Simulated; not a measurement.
The C1–N2 bond of CH5N (SMILES CN) is stretched (multiplicity 1, the rest rigid).
Geometry at rest (charge 0, multiplicity 1):
```xyz
7

C     -0.70006     0.06749     0.07139
N      0.73677    -0.04892    -0.17490
H     -1.23299    -0.63141    -0.57540
H     -1.03026     1.07211    -0.19788
H     -1.01405    -0.12459     1.10674
H      1.06624    -0.97835     0.05639
H      1.25404     0.59974     0.40611
```

Cores are frozen in the correlated methods.

Run with an electronic-structure code. Each number belongs to the level named beside it.

Energies above the point at 1.462 Å (the B3LYP-D3(BJ) bond length), FIC-MRCISD+Q on CASSCF(2,2)/cc-pVTZ (kcal/mol): 10.97 at 1.316 Å; 6.22 at 1.609 Å; 96.98 at 4.680 Å.

Q: Take the last value as the depth D of a Morse curve D(1 − e^(−a(R − R₀)))², fit a and R₀ to the two near points, and test it at 1.974 and 2.559 Å.

A: 
With D = 97.0, both near points (counted from the curve's value at 1.462 Å) are met by a = 1.99 Å⁻¹ and R₀ = 1.462 Å, so k = 2Da² = 768 kcal/(mol Å²). The curve then gives 39.6 and 76.4 kcal/mol; the level itself gives 43.1 and 85.3, so Morse is off by -3.5 and -8.9.
